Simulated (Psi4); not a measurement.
# C4H2N2 (fumaronitrile) at CCSD/6-31G(d) (spherical functions)

Aim: the energy change on altering one bond length of C4H2N2 (fumaronitrile) at CCSD/6-31G* (spherical functions), from 2 runs. The job is set up through a QCSchema input.

The calculation is run with Psi4 1.11.

### Step 1. The system as given

The species is C4H2N2 (8 atoms), meant as a singlet with charge 0. SMILES: `N#C/C=C/C#N`. The coordinates come from a PBE0-D4/def2-TZVP relaxation.

Bond lengths: N1–C2 1.152 Å, C2–C3 1.418 Å, C3–C4 1.337 Å, C4–C5 1.418 Å, C5–N6 1.152 Å, C3–H7 1.085 Å, C4–H8 1.085 Å. Angles: N1–C2–C3 178.8°, C2–C3–C4 122.0°, C3–C4–C5 121.9°, C4–C5–N6 178.8°, C2–C3–H7 116.9°, C4–C3–H7 121.2°, C3–C4–H8 121.2°, C5–C4–H8 116.9°.

### Step 2. A single-point energy at CCSD/6-31G(d) (spherical functions)

Input file c4h2n2.json:

```json
{
 "schema_name": "qcschema_input",
 "schema_version": 1,
 "molecule": {
  "schema_name": "qcschema_molecule",
  "schema_version": 2,
  "symbols": ["N", "C", "C", "C", "C", "N", "H", "H"],
  "geometry": [2.35142401, -4.65738121, 2.13272601, 1.80257196, -2.71020741, 1.32981917, 1.17831983, -0.29664921, 0.34595216, -1.17839542, 0.29659252, -0.34598996, -1.80260975, 2.71020741, -1.32978138, -2.35123504, 4.65741901, -2.13272601, 2.70693819, 1.05803876, 0.17763426, -2.70703267, -1.05803876, -0.17761536],
  "molecular_charge": 0,
  "molecular_multiplicity": 1,
  "fix_symmetry": "c1",
  "fix_com": true,
  "fix_orientation": true
 },
 "driver": "energy",
 "model": {
  "method": "ccsd",
  "basis": "6-31G*"
 },
 "keywords": {
  "puream": true,
  "e_convergence": 1e-09,
  "d_convergence": 1e-08,
  "scf_type": "pk",
  "num_frozen_docc": 6
 }
}
```

On the command line:

```bash
$ psi4 --qcschema c4h2n2.json -n 1 --memory 2200MB
```

stdout:

```text
[...]
  Running in c1 symmetry.
[...]
  Nuclear repulsion =  163.069810022346928
[...]
  Multiplicity = 1
[...]
  Nalpha       = 20
  Nbeta        = 20
[...]
    Number of basis functions: 88
[...]
   @RHF iter   1:  -261.34459874549464   -1.37774e+00   5.83722e-03 ADIIS/DIIS
[...]
   @RHF iter  13:  -261.49228274921506   -1.36424e-12   2.16657e-09 DIIS
[...]
    Orbital Energies [Eh]
    ---------------------
    Doubly Occupied:
       1A    -15.614827     2A    -15.614824     3A    -11.337259
       4A    -11.335652     5A    -11.309722     6A    -11.309715
       7A     -1.258125     8A     -1.251321     9A     -1.151384
      10A     -0.966516    11A     -0.778259    12A     -0.755910
      13A     -0.648490    14A     -0.588615    15A     -0.579035
      16A     -0.567001    17A     -0.517608    18A     -0.500359
      19A     -0.492950    20A     -0.410232
[...]
  @RHF Final Energy:  -261.49228274921506
   => Energetics <=
    Nuclear Repulsion Energy =            163.0698100223469282
    One-Electron Energy =                -675.1485767262965965
    Two-Electron Energy =                 250.5864839547346037
    Total Energy =                       -261.4922827492150645
[...]
 Multipole Moments:
 ------------------------------------------------------------------------------------
     Multipole            Electronic (a.u.)      Nuclear  (a.u.)        Total (a.u.)
 ------------------------------------------------------------------------------------
 L = 1.  Multiply by 2.5417464519 to convert [e a0] to [Debye]
 Dipole X            :         -0.0006307            0.0005480           -0.0000827
 Dipole Y            :          0.0000550           -0.0000755           -0.0000205
 Dipole Z            :         -0.0000034            0.0000188            0.0000154
 Magnitude           :                                                    0.0000866
[...]
      * MP2 total energy                      = -262.289410336781657
[...]
      * CCSD total energy                     = -262.310998321617319
[...]
```

The result, in JSON:

```text
{
 "driver": "energy",
 "model": {
  "method": "ccsd",
  "basis": "6-31G*"
 },
 "success": true,
 "return_result": -262.3109983216173,
 "properties": {
  "calcinfo_nbasis": 88,
  "calcinfo_nmo": 88,
  "calcinfo_nalpha": 20,
  "calcinfo_nbeta": 20,
  "calcinfo_natom": 8,
  "nuclear_repulsion_energy": 163.06981002234693,
  "return_energy": -262.3109983216173,
  "scf_one_electron_energy": -675.1485767262966,
  "scf_two_electron_energy": 250.5864839547346,
  "scf_dipole_moment": [-8.267353932644994e-05, -2.0548780112594756e-05, 1.5424034499222916e-05],
  "scf_total_energy": -261.49228274921506,
  "scf_iterations": 13,
  "mp2_same_spin_correlation_energy": -0.2116223548352375,
  "mp2_opposite_spin_correlation_energy": -0.5855052327313691,
  "mp2_singles_energy": -2.118455476578822e-27,
  "mp2_doubles_energy": -0.7971275875666066,
  "mp2_correlation_energy": -0.7971275875666066,
  "mp2_total_energy": -262.28941033678166,
  "ccsd_same_spin_correlation_energy": -0.17894821777281356,
  "ccsd_opposite_spin_correlation_energy": -0.6397673546294319,
  "ccsd_singles_energy": 0.0,
  "ccsd_doubles_energy": -0.8187155724022455,
  "ccsd_correlation_energy": -0.8187155724022455,
  "ccsd_total_energy": -262.3109983216173,
  "ccsd_iterations": 18
 }
}
```

It took 44 s on 1 thread of Intel Xeon Platinum 8259CL at 2.50GHz (Skylake/Cascade Lake), shared host; peak memory 0.55 GiB.

### Step 3. The distorted shape at the same level

Input file job.json:

```json
{
  "schema_name": "qcschema_input",
  "schema_version": 1,
  "molecule": {
    "schema_name": "qcschema_molecule",
    "schema_version": 2,
    "symbols": ["N", "C", "C", "C", "C", "N", "H", "H"],
    "geometry": [2.43369702, -4.94938925, 2.25313747, 1.88484496, -3.00221545, 1.45023063, 1.26059283, -0.58865725, 0.46636362, -1.09612241, 0.00458448, -0.2255785, -1.72033674, 2.41819937, -1.20936992, -2.35123504, 4.65741901, -2.13272601, 2.78921119, 0.76603072, 0.29804571, -2.62475967, -1.3500468, -0.0572039],
    "molecular_charge": 0,
    "molecular_multiplicity": 1,
    "fix_symmetry": "c1",
    "fix_com": true,
    "fix_orientation": true
  },
  "driver": "energy",
  "model": {
    "method": "ccsd",
    "basis": "6-31G*"
  },
  "keywords": {
    "reference": "rhf",
    "puream": true,
    "e_convergence": 1e-09,
    "d_convergence": 1e-08,
    "scf_type": "pk",
    "num_frozen_docc": 6
  }
}
```

On the command line:

```bash
$ psi4 --qcschema job.json -n 1 --memory 2200MB
```

stdout:

```text
[...]
  Running in c1 symmetry.
[...]
  Nuclear repulsion =  159.347393205736580
[...]
  Multiplicity = 1
[...]
  Nalpha       = 20
  Nbeta        = 20
[...]
    Number of basis functions: 88
[...]
   @RHF iter   1:  -261.26468647721322   -1.62057e+00   6.03130e-03 DIIS/ADIIS
[...]
   @RHF iter  17:  -261.42509455553881   -2.27374e-12   4.98366e-09 DIIS
[...]
    Orbital Energies [Eh]
    ---------------------
    Doubly Occupied:
       1A    -15.661077     2A    -15.618568     3A    -11.356695
       4A    -11.342468     5A    -11.340453     6A    -11.312909
       7A     -1.258486     8A     -1.191727     9A     -1.138241
      10A     -0.973013    11A     -0.784061    12A     -0.765191
      13A     -0.653689    14A     -0.591051    15A     -0.577434
      16A     -0.562502    17A     -0.499986    18A     -0.495392
      19A     -0.449059    20A     -0.395486
[...]
  @RHF Final Energy:  -261.42509455553881
   => Energetics <=
    Nuclear Repulsion Energy =            159.3473932057365801
    One-Electron Energy =                -667.6099987479467472
    Two-Electron Energy =                 246.8375109866713615
    Total Energy =                       -261.4250945555388057
[...]
 Multipole Moments:
 ------------------------------------------------------------------------------------
     Multipole            Electronic (a.u.)      Nuclear  (a.u.)        Total (a.u.)
 ------------------------------------------------------------------------------------
 L = 1.  Multiply by 2.5417464519 to convert [e a0] to [Debye]
 Dipole X            :         -2.6561066            2.7155572            0.0594507
 Dipole Y            :          9.5228643           -9.6363409           -0.1134765
 Dipole Z            :         -3.9211695            3.9735970            0.0524275
 Magnitude           :                                                    0.1384195
[...]
      * MP2 total energy                      = -262.265862645876666
[...]
      * CCSD total energy                     = -262.273690316872717
[...]
```

The result, in JSON:

```text
{
 "driver": "energy",
 "model": {
  "method": "ccsd",
  "basis": "6-31G*"
 },
 "success": true,
 "return_result": -262.2736903168727,
 "properties": {
  "calcinfo_nbasis": 88,
  "calcinfo_nmo": 88,
  "calcinfo_nalpha": 20,
  "calcinfo_nbeta": 20,
  "calcinfo_natom": 8,
  "nuclear_repulsion_energy": 159.34739320573658,
  "return_energy": -262.2736903168727,
  "scf_one_electron_energy": -667.6099987479467,
  "scf_two_electron_energy": 246.83751098667136,
  "scf_dipole_moment": [0.05945066635676177, -0.11347652517654438, 0.05242753264742639],
  "scf_total_energy": -261.4250945555388,
  "scf_iterations": 17,
  "mp2_same_spin_correlation_energy": -0.2251321583735416,
  "mp2_opposite_spin_correlation_energy": -0.6156359319633599,
  "mp2_singles_energy": -2.4400570121144958e-27,
  "mp2_doubles_energy": -0.8407680903369015,
  "mp2_correlation_energy": -0.8407680903369015,
  "mp2_total_energy": -262.26586264587667,
  "ccsd_same_spin_correlation_energy": -0.1823428508385575,
  "ccsd_opposite_spin_correlation_energy": -0.6662529104944029,
  "ccsd_singles_energy": 0.0,
  "ccsd_doubles_energy": -0.8485957613329604,
  "ccsd_correlation_energy": -0.8485957613329602,
  "ccsd_total_energy": -262.2736903168727,
  "ccsd_iterations": 20
 }
}
```

Run time: 44 s. Hardware: 1 thread of Intel Xeon Platinum 8259CL at 2.50GHz (Skylake/Cascade Lake), shared host; peak memory 0.55 GiB.

### Step 4. Outcome

Level: CCSD/6-31G* (spherical functions), 6 core orbitals frozen.

| quantity | value |
| --- | --- |
| first shape: total energy | -262.31100 Eh |
| first shape: HOMO energy (Hartree–Fock orbitals) | -11.16 eV |
| first shape: LUMO energy (Hartree–Fock orbitals) | 0.83 eV |
| first shape: HOMO–LUMO gap (Hartree–Fock orbitals) | 11.99 eV |
| first shape: correlation energy (6 core orbitals frozen) | -818.7 mEh |
| first shape: T1 diagnostic | 0.014 |
| distorted shape: total energy | -262.27369 Eh |
| distorted shape: HOMO energy (Hartree–Fock orbitals) | -10.76 eV |
| distorted shape: LUMO energy (Hartree–Fock orbitals) | 0.33 eV |
| distorted shape: HOMO–LUMO gap (Hartree–Fock orbitals) | 11.09 eV |
| distorted shape: correlation energy (6 core orbitals frozen) | -848.6 mEh |
| distorted shape: T1 diagnostic | 0.016 |
| energy change with the C5–N6 bond stretched from 1.152 to 1.325 Å | 1.015 eV |

With the C5–N6 bond stretched from 1.152 to 1.325 Å the energy rises by 1.02 eV (98 kJ/mol). The first shape isn't relaxed at this level, so the change isn't measured from a minimum.
